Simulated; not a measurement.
Species: C$_{2}$H$_{3}$S, net charge 0, doublet state. It need not be the lowest isomer of its formula. 
Coordinates optimised at B3LYP-D3(BJ)/def2-TZVP:
```
C
H 1 1.0842
H 1 1.0866 2 114.91
C 1 1.4523 2 119.01 3 -154.95
H 4 1.0800 1 131.27 2 133.83
S 4 1.7250 5 127.44 1 -97.29
```
Charge 0, spin multiplicity 2.

Quantity: atomisation energy (electronic, to ground-state atoms), in kcal/mol. Cores are frozen in the correlated levels unless marked. UHF or UKS for open shells. No spin-orbit coupling. Non-relativistic. The coupled-cluster limit lacks core correlation, which all-electron functionals hold. Basis-set limits of correlation are two-point, X^-3; Hartree-Fock from the larger set. [CCSD(T)-MP2]/basis is that difference in the basis named.

```tsv
level	program	atomisation energy (kcal/mol)
HF/STO-3G	unnamed code	439.2
SVWN5/def2-TZVPD	unnamed code	605.7
BLYP-D3(BJ)/def2-TZVPD	unnamed code + dftd3	518.4
B3LYP-D4/def2-TZVPD	unnamed code + dftd4	517.2
r2SCAN0/def2-TZVPD	unnamed code	515.2
HSE06-D4/def2-TZVPD	unnamed code + dftd4	527.4
RI-MP2/CBS(cc-pV(T+d)Z,cc-pV(Q+d)Z)+[CCSD(T)-MP2]/cc-pV(T+d)Z	unnamed code	515.6
```
